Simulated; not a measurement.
in.yaml

```yaml
crystal:
  periodic: [false, false, false]
  atoms:
    - {symbol: Ge, position_ang: [0.000000, 0.000000, 0.000000]}
    - {symbol: N, position_ang: [0.000000, 0.000000, 1.830000]}
basis:
  gaussian: {orbitals: cc-pVDZ}
magnetization: {spin_polarized: true, initial_magnetization: 3}
correlation: {method: ccsdtq, electrons: outside_noble_gas}
```

```sh
$ dft run in.yaml --threads 2 --pin off --events-out ev --progress --plain --max-ram 34560MiB --backend cuda --devices 0, --max-vram 37GiB
```

(1) Roughly how long does this take on 2 threads of AMD EPYC 7R13 with a shared H100 80 GB, shared host, and how much host memory?

```
774 factors; integrals over basis functions are off by at most 2.4e-7 eV
mean field evaluation 1: about -57948.9553 eV, gradient 1.0e1 eV
mean field evaluation 2: about -57948.9589 eV, gradient 1.0e1 eV
mean field evaluation 4: about -57949.8963 eV, gradient 1.9e0 eV
mean field evaluation 8: about -57950.0069 eV, gradient 2.8e-1 eV
mean field evaluation 16: about -57950.1071 eV, gradient 9.2e-1 eV
mean field evaluation 32: about -57950.4675 eV, gradient 7.0e0 eV
mean field evaluation 64: about -57950.5183 eV, gradient 4.9e-6 eV
mean field evaluation 96: about -57951.1098 eV, gradient 7.3e-1 eV
mean field evaluation 128: about -57951.1376 eV, gradient 3.2e-2 eV
mean field evaluation 160: about -57950.5183 eV, gradient 1.8e-2 eV
...
mean field -57951.13766142 eV, -2129.6650283651 hartree, gradient 2.8e-6 eV, S^2 3.785853; 14 other end points of the search recorded, 0 dependent functions left out
determinant -57951.13766142 eV, -2129.6650283651 hartree, with singles and doubles -57955.90568890 eV, -2129.8402501434 hartree
determinant -57950.51831425 eV, -2129.6422677767 hartree, with singles and doubles -57955.75831390 eV, -2129.8348342119 hartree
determinant -57950.01148451 eV, -2129.6236421271 hartree, with singles and doubles -57955.21123638 eV, -2129.8147294838 hartree
determinant -57947.66719165 eV, -2129.5374909534 hartree, with singles and doubles -57952.41101497 eV, -2129.7118232451 hartree
determinant -57951.13766142 eV, -2129.6650283651 hartree, with singles and doubles -57955.90641212 eV, -2129.8402767212 hartree
determinant -57950.51831425 eV, -2129.6422677767 hartree, with singles and doubles -57955.77545986 eV, -2129.8354643145 hartree
15 core orbitals not correlated: weight in the atoms' cores, before any rotation towards them, 0.995 or more for the frozen orbitals, at most 0.004 for the correlated occupied ones
reference -57950.51831425 eV, -2129.6422677767 hartree; 6, 3 occupied and 20, 23 virtual orbitals, 774 factors
second order -4.26555298 eV of doubles, -0.00000000 eV of singles
...
cycle  30  -5.86661571 eV  change    2.0e-6 eV  update   1.8e-6
cycle  31  -5.86661585 eV  change   -1.3e-7 eV  update   1.3e-6
cycle  32  -5.86661688 eV  change   -1.0e-6 eV  update   1.1e-6
cycle  33  -5.86661814 eV  change   -1.3e-6 eV  update   8.0e-7
cycle  34  -5.86661900 eV  change   -8.6e-7 eV  update   5.3e-7
cycle  35  -5.86662034 eV  change   -1.3e-6 eV  update   4.3e-7
cycle  36  -5.86662152 eV  change   -1.2e-6 eV  update   3.3e-7
cycle  37  -5.86662210 eV  change   -5.8e-7 eV  update   2.3e-7
cycle  38  -5.86662165 eV  change    4.4e-7 eV  update   1.8e-7
cycle  39  -5.86662187 eV  change   -2.2e-7 eV  update   1.8e-7
WARN: these amplitudes may be one of several solutions (largest doubles amplitude 0.86, level shift 0.00 eV)
Total energy: -57956.38493613 eV, -2129.8578621540 hartree
```

The determinant lies 0.62 eV above the lowest one of its kind in the log. Its ⟨S²⟩ is 3.96 against 3.75 for a pure state. The T1 diagnostic is 0.074.

## Answers

(1) 32 s wall and 0.89 GiB.
